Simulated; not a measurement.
in.yaml

```yaml
crystal:
  periodic: [false, false, false]
  atoms:
    - {symbol: B, position_ang: [0.000000, 0.000000, 0.000000]}
    - {symbol: N, position_ang: [0.000000, 0.000000, 4.475000]}
basis:
  gaussian: {orbitals: 6-31G}
magnetization: {spin_polarized: false, initial_magnetization: 2}
correlation: {active_space: {ras: {orbitals: [3, 2, 11], electrons: 8, max_holes: 2, max_particles: 2}, fixed_orbitals: true}}
```

```sh
$ dft run in.yaml --threads 1 --pin off --events-out ev --progress --plain --max-ram 2393MiB
```

(1) Roughly how long does this take on 1 thread of Arm Neoverse V2, shared host, and how much host memory?

```
258 factors; integrals over basis functions are off by at most 2.4e-4 eV
mean field evaluation 1: about -2138.2524 eV, gradient 1.9e1 eV
mean field evaluation 2: about -2138.2524 eV, gradient 1.9e1 eV
mean field evaluation 4: about -2138.5632 eV, gradient 1.6e1 eV
mean field evaluation 8: about -2139.7935 eV, gradient 1.1e1 eV
mean field evaluation 16: about -2143.2080 eV, gradient 4.8e-6 eV
mean field evaluation 32: about -2143.2153 eV, gradient 4.1e-2 eV
mean field evaluation 64: about -2143.2216 eV, gradient 9.4e-6 eV
mean field evaluation 96: about -2143.1936 eV, gradient 1.0e-4 eV
mean field evaluation 128: about -2143.2103 eV, gradient 1.1e-1 eV
mean field evaluation 160: about -2143.2127 eV, gradient 3.0e-2 eV
mean field evaluation 192: about -2143.2152 eV, gradient 2.9e-1 eV
mean field evaluation 224: about -2143.2218 eV, gradient 8.0e-2 eV
mean field evaluation 256: about -2143.2120 eV, gradient 3.3e-3 eV
mean field evaluation 288: about -2143.2140 eV, gradient 6.8e-2 eV
mean field evaluation 320: about -2143.2148 eV, gradient 3.6e-1 eV
mean field evaluation 352: about -2143.1919 eV, gradient 3.6e-1 eV
mean field evaluation 384: about -2143.2036 eV, gradient 7.3e-6 eV
mean field -2143.22159382 eV, -78.7619408451 hartree, gradient 1.8e-9 eV, S^2 2.000000; 24 other end points of the search recorded, 0 dependent functions left out
reference -2143.22159382 eV, -78.7619408451 hartree; 7, 5 occupied and 11, 13 virtual orbitals, 258 factors
state -2147.49838487 eV, -78.9191100173 hartree
Total energy: -2147.49838487 eV, -78.9191100173 hartree
```

Results:

(1) 0.93 s wall and 0.15 GiB.
